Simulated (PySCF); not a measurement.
# C5H11N (piperidine): levels of theory compared

Aim: a comparison of 4 runs (HF/STO-3G, B2PLYP/6-31G*, BHLYP/6-31G*, wB97X/6-31G*) of C5H11N (piperidine). 

The results are computed with PySCF 2.14.0.

2 further runs of the same task are left out: 2 set aside as unsound or not needed.

### Step 1. The structure to begin with

C5H11N has 17 atoms, charge 0, and is taken as a singlet. SMILES: `C1CCNCC1`. Geometry: relaxed at GFN2-xTB. This is one conformer, not always the lowest.

Some bond lengths: C1–C2 1.528 Å, C2–C3 1.534 Å, C3–N4 1.451 Å, N4–C5 1.451 Å, C1–C6 1.528 Å, C5–C6 1.533 Å, C1–H7 1.092 Å, C1–H8 1.093 Å, C2–H9 1.091 Å, C2–H10 1.094 Å, C3–H11 1.093 Å, C3–H12 1.095 Å, N4–H13 1.017 Å, C5–H14 1.093 Å, C5–H15 1.095 Å, C6–H16 1.091 Å. Some angles: C1–C2–C3 109.7°, C2–C1–C6 109.9°, C2–C3–N4 113.1°, C3–N4–C5 111.3°, N4–C5–C6 113.1°, C1–C6–C5 109.7°, C1–C2–H9 110.4°, C1–C2–H10 109.5°, C3–C2–H9 109.9°, C3–C2–H10 109.3°.

### Step 2. The energy at HF/STO-3G (run 1)

The input, run.py:

```python
# piperidine
from pyscf import gto, scf

molecule = gto.Mole()
molecule.atom = '''
C   -0.195090  -0.184460   1.319290
C    1.172930  -0.380220   0.668150
C    0.992740  -0.791300  -0.798250
N    0.194430   0.151900  -1.559540
C   -1.105940   0.356360  -0.948050
C   -1.018050   0.817750   0.511690
H   -0.077940   0.164300   2.347890
H   -0.720780  -1.142090   1.346640
H    1.742720  -1.143400   1.200870
H    1.736380   0.556100   0.713720
H    1.964040  -0.891320  -1.289200
H    0.484730  -1.759830  -0.845200
H    0.684310   1.041740  -1.607070
H   -1.654310   1.087220  -1.547610
H   -1.641710  -0.596890  -0.997110
H   -2.020110   0.914500   0.932490
H   -0.538360   1.799650   0.551290
'''
molecule.max_memory = 1860
molecule.basis = 'sto-3g'
molecule.verbose = 3
molecule.build()

calc0 = scf.RHF(molecule)
calc0.conv_tol = 1e-10
calc0.kernel()
if not calc0.converged:
    calc0 = calc0.newton().run(calc0.mo_coeff, calc0.mo_occ)

etot = calc0.e_tot
print(f'total energy: {etot:.8f} hartree')
```

Started as:

```
$ OMP_NUM_THREADS=1 python run.py
```

Standard output:

```text
converged SCF energy = -247.208990838344
total energy: -247.20899084 hartree
```

Wall time 1.8 s (1 thread of Intel Xeon at 2.70GHz, shared host); peak memory 0.1 GiB.

### Step 3. A single-point energy at B2PLYP/6-31G(d) (spherical functions) (run 2)

The input, run.py:

```python
from pyscf import gto, dft, mp

mol = gto.M(
    atom='''
C     -0.368667    -0.348579     2.493097
C      2.216516    -0.718512     1.262621
C      1.876007    -1.495340    -1.508474
N      0.367419     0.287049    -2.947103
C     -2.089924     0.673423    -1.791555
C     -1.923836     1.545324     0.966954
H     -0.147285     0.310482     4.436869
H     -1.362077    -2.158237     2.544781
H      3.293264    -2.160713     2.269315
H      3.281283     1.050877     1.348735
H      3.711498    -1.684351    -2.436235
H      0.916007    -3.325597    -1.597197
H      1.293158     1.968603    -3.036922
H     -3.126193     2.054548    -2.924559
H     -3.102382    -1.127959    -1.884265
H     -3.817455     1.728155     1.762151
H     -1.017353     3.400846     1.041787
''',
    basis='6-31g*',
    charge=0,
    max_memory=1860,
    unit='bohr',
    verbose=3,
)

mf = dft.RKS(mol, xc='0.53*HF + 0.47*B88, 0.73*LYP')
mf.conv_tol = 1e-10
mf.grids.level = 5
mf.kernel()
if not mf.converged:
    mf = mf.newton().run(mf.mo_coeff, mf.mo_occ)

pt = mp.MP2(mf, frozen=6).run()
energy = mf.e_tot + 0.27 * pt.e_corr
print('PT2 part  %.8f' % (0.27 * pt.e_corr))
print(f'total energy: {energy:.8f} hartree')
```

Started as:

```
$ OMP_NUM_THREADS=1 python run.py
```

Standard output:

```text
converged SCF energy = -251.313661339165
E(RMP2) = -252.296315250121  E_corr = -0.982653910955824
E(SCS-RMP2) = -252.28296433695  E_corr = -0.969302997785269
PT2 part  -0.26531656
total energy: -251.57897790 hartree
```

Wall time 60 s (1 thread of Intel Xeon at 2.70GHz, shared host); peak memory 0.57 GiB.

Run 3 isn't shown in full; the table further down has it.

### Step 4. The energy at wB97X/6-31G(d) (spherical functions) (run 4)

The input, geometry.xyz:

```xyz
17

C     -0.195090    -0.184460     1.319290
C      1.172930    -0.380220     0.668150
C      0.992740    -0.791300    -0.798250
N      0.194430     0.151900    -1.559540
C     -1.105940     0.356360    -0.948050
C     -1.018050     0.817750     0.511690
H     -0.077940     0.164300     2.347890
H     -0.720780    -1.142090     1.346640
H      1.742720    -1.143400     1.200870
H      1.736380     0.556100     0.713720
H      1.964040    -0.891320    -1.289200
H      0.484730    -1.759830    -0.845200
H      0.684310     1.041740    -1.607070
H     -1.654310     1.087220    -1.547610
H     -1.641710    -0.596890    -0.997110
H     -2.020110     0.914500     0.932490
H     -0.538360     1.799650     0.551290
```

The input, run.py:

```python
from pyscf import gto, dft

mol = gto.M(
    atom='geometry.xyz',
    basis='6-31g*',
    verbose=3,
    max_memory=1860,
    spin=0,
)

ks = dft.RKS(mol, xc='wb97x')
ks.grids.level = 5
ks.conv_tol = 1e-10
ks.kernel()
if not ks.converged:
    ks = ks.newton().run(ks.mo_coeff, ks.mo_occ)

etot = ks.e_tot
print(f'total energy: {etot:.8f} hartree')
```

Started as:

```
$ OMP_NUM_THREADS=1 python run.py
```

Standard output:

```text
converged SCF energy = -251.838504244672
total energy: -251.83850424 hartree
```

Run time: 2.1 min. Hardware: 1 thread of Intel Xeon at 2.70GHz, shared host; peak memory 0.57 GiB.

### Step 5. Overview of the runs

```tsv
run	level	frozen core orbitals	integration grid	energy (Eh)	dipole moment (D)	HOMO energy (eV)	LUMO energy (eV)	wall time
1	HF/STO-3G	–	–	-247.208991	1.31	-7.76	15.65	1.8 s
2	B2PLYP/6-31G* (spherical functions)	6	5	-251.578978	1.23	-7.21	3.85	60 s
3	BHLYP/6-31G* (spherical functions)	–	5	-251.737152	1.23	-7.26	3.53	50 s
4	wB97X/6-31G* (spherical functions)	–	5	-251.838504	1.22	-8.30	4.83	2.1 min
```

### Step 6. What came out

```
            quantity          value
 run 4: total energy  -251.83850 Eh
run 4: dipole moment         1.22 D
  run 4: HOMO energy       -8.30 eV
  run 4: LUMO energy        4.83 eV
run 4: HOMO–LUMO gap       13.13 eV
```

What this shows: The dipole moment (its size) runs from 1.22 D (wB97X/6-31G*) to 1.31 D (HF/STO-3G). The two ends differ in method and basis. The HOMO–LUMO gap runs from 10.79 eV (BHLYP/6-31G*) to 23.41 eV (HF/STO-3G). Totals of different functionals can't be ranked against each other. In run 1 the basis is minimal, so the values are rough. All runs together took 3.9 min, the longest 2.1 min.
